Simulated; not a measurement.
## bcc Fe

The numbers are results of PBE (plane waves, PAW), not measurements.

Run with plane-wave cutoff 500 eV, 14×22×1 k mesh (along the axes of the cell as run), Fermi–Dirac smearing 0.1 eV, scalar-relativistic PAW data made under PBE.

Cell: relaxed at this level.

- surface energy of the (211) face: 2.66 J/m²
- work function of the (211) face: 4.13 eV

The slab of 12 atoms is relaxed and unreconstructed.

Computed values are for the static lattice.
